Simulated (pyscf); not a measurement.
PySCF, gas phase, ωB97X-D3(BJ)/def2-SVP geometries.

Problem. For the elementary gas-phase step H₂Si=P–SiH₃ (SMILES [SiH2]=P[SiH3]) + H₂ (SMILES [H][H]) -> H₃Si–PH₂ (SMILES [SiH3]P) + SiH₂ (SMILES [SiH2]) [singlet] (singlet surface; P–Si, H–H broken, H–P, H–P formed), what barrier and reaction energy does ωB97M-D3(BJ)/def2-TZVP give, measured from the separated reactants?

Solution. ΔE‡ = 2.02 eV, ΔE = +1.01 eV. Zero-point energy shifts the barrier by +0.05 eV. It is a concerted two-bond exchange, with an imaginary mode of 1034i cm⁻¹. On the product side the descent ends in an adduct with a P–Si contact, 1.40 eV under the separated species and 2.22 eV under the saddle at ωB97X-D3(BJ)/def2-TZVP. What is counted as broken (P–Si) persists as a longer contact in the product adduct; parting that adduct is a step of its own. At ωB97X-D3(BJ)/def2-TZVP the barrier from the zero used here is 2.14 eV. The same reactants have a lower exit, to H₃Si–PH–SiH₃ (barrier +1.12 eV at ωB97M-D3(BJ)/def2-TZVP, against +2.02 eV here). One saddle was located; it need not be the lowest between these sides.
